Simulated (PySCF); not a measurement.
# BH2F (SMILES [H]B([H])F) at B2PLYP/STO-6G

Aim: the vertical ionisation energy of BH2F at B2PLYP/STO-6G, from 2 runs. Input form: a Python script.

The results are computed with PySCF 2.14.0.

9 further runs of the same task are left out: 9 set aside as unsound or not needed.

## Step 1: The system as given

BH2F has 4 atoms, charge 0, and is taken as a singlet. SMILES: `[H]B([H])F`. The shape is that of a GFN2-xTB optimisation.

Bond lengths: B1–F4 1.306 Å, B1–H2 1.171 Å, B1–H3 1.171 Å. Angles: H2–B1–F4 117.3°, H3–B1–F4 117.3°, H2–B1–H3 125.4°.

## Step 2: A single-point energy at B2PLYP/STO-6G

job.py

```python
# BH2F
from pyscf import gto, dft, mp

mol = gto.M(
    atom='''
B      0.029990     0.049200     0.000600
H      1.198420    -0.033970     0.015630
H     -0.578270     1.050180    -0.019450
F     -0.650140    -1.065400     0.003230
''',
    basis='sto-6g',
    max_memory=1860,
    verbose=4,
    charge=0,
)

mf = dft.RKS(mol, xc='0.53*HF + 0.47*B88, 0.73*LYP')
mf.conv_tol = 1e-10
mf.grids.level = 5
mf.kernel()
if not mf.converged:
    mf = mf.newton().run(mf.mo_coeff, mf.mo_occ)

pt = mp.MP2(mf, frozen=2).run()
e_final = mf.e_tot + 0.27 * pt.e_corr
print('PT2 part  %.8f' % (0.27 * pt.e_corr))
print('E(%s) = %.9f' % ('B2PLYP', e_final))
```

Started as:

```
$ OMP_NUM_THREADS=1 python job.py
```

The program printed:

```text
PySCF version 2.14.0

[INPUT] num. atoms = 4
[INPUT] num. electrons = 16
[INPUT] charge = 0
[INPUT] spin (= nelec alpha-beta = 2S) = 0
[INPUT] symmetry False subgroup None
[INPUT] Mole.unit = angstrom
[INPUT] Symbol           X                Y                Z      unit          X                Y                Z       unit  Magmom
[INPUT]  1 B      0.029990000000   0.049200000000   0.000600000000 AA    0.056672886476   0.092974525329   0.001133835675 Bohr   0.0
[INPUT]  2 H      1.198420000000  -0.033970000000   0.015630000000 AA    2.264685582201  -0.064193996451   0.029536419327 Bohr   0.0
[INPUT]  3 H     -0.578270000000   1.050180000000  -0.019450000000 AA   -1.092771926052   1.984552581496  -0.036755173123 Bohr   0.0
[INPUT]  4 F     -0.650140000000  -1.065400000000   0.003230000000 AA   -1.228586542625  -2.013314213112   0.006103815382 Bohr   0.0

[... 58 lines left out ...]
converged SCF energy = -125.168641353266
[... 1 line left out ...]
******** <class 'pyscf.mp.mp2.RMP2'> ********
nocc = 6, nmo = 10
frozen orbitals 2
E(RMP2) = -125.255622209021  E_corr = -0.0869808557545273
E(SCS-RMP2) = -125.260477318331  E_corr = -0.0918359650646412
E_corr(same-spin) = -0.0144704559701441
E_corr(oppo-spin) = -0.0725103997843832
PT2 part  -0.02348483
E(B2PLYP) = -125.192126184
```

Wall time 1.8 s (1 thread of Intel Xeon Platinum 8488C (Sapphire Rapids), shared host); peak memory 0.17 GiB.

## Step 3: The doublet cation

mol.xyz

```xyz
4

B      0.029990     0.049200     0.000600
H      1.198420    -0.033970     0.015630
H     -0.578270     1.050180    -0.019450
F     -0.650140    -1.065400     0.003230
```

calc.py

```python
from pyscf import gto, dft, mp

mol = gto.M(
    atom='mol.xyz',
    verbose=3,
    charge=1,
    max_memory=1860,
    basis='sto-6g',
    spin=1,
)

mf = dft.UKS(mol, xc='0.53*HF + 0.47*B88, 0.73*LYP')
mf.grids.level = 5
mf.conv_tol = 1e-10
mf.kernel()
if not mf.converged:
    mf = mf.newton().run(mf.mo_coeff, mf.mo_occ)

pt = mp.MP2(mf, frozen=2).run()
e_final = mf.e_tot + 0.27 * pt.e_corr
print('PT2 part  %.8f' % (0.27 * pt.e_corr))
print('E = %.10f Eh' % e_final)
```

Started as:

```
$ OMP_NUM_THREADS=1 python calc.py
```

The program printed:

```text
WARN: HOMO -0.3229172284955 >= LUMO -0.322917228495499

converged SCF energy = -124.775885485877  <S^2> = 0.75834354  2S+1 = 2.0083262
E(UMP2) = -124.873118778632  E_corr = -0.0972332927551059
E(SCS-UMP2) = -124.870416474912  E_corr = -0.094530989035097
PT2 part  -0.02625299
E = -124.8021384749 Eh
```

Wall time 3 s (1 thread of Intel Xeon Platinum 8488C (Sapphire Rapids), shared host); peak memory 0.18 GiB.

## Step 4: What came out

At B2PLYP/STO-6G, 2 core orbitals frozen:

| quantity | value |
| --- | --- |
| singlet BH2F: total energy | -125.19213 Eh |
| singlet BH2F: dipole moment (SCF part) | 0.07 D |
| singlet BH2F: HOMO energy (SCF part's orbitals) | -8.44 eV |
| singlet BH2F: LUMO energy (SCF part's orbitals) | 4.16 eV |
| singlet BH2F: HOMO–LUMO gap (SCF part's orbitals) | 12.60 eV |
| doublet cation: total energy | -124.80214 Eh |
| doublet cation: HOMO energy (SCF part's orbitals) (highest over α and β) | -20.81 eV |
| doublet cation: LUMO energy (SCF part's orbitals) (lowest over α and β) | -12.92 eV |
| doublet cation: ⟨S²⟩ | 0.758 |
| vertical ionisation energy (to the doublet cation) | 10.612 eV |

**Reading.** Removing an electron at fixed nuclei costs 10.61 eV (245 kcal/mol). −ε(HOMO) before ionisation, 8.44 eV, is 2.17 eV below this ionisation energy. In a minimal basis such a difference can be off by several eV, whatever the method. Mulliken charges (doublet cation) run from +0.18 on H2 to +0.45 on B1.
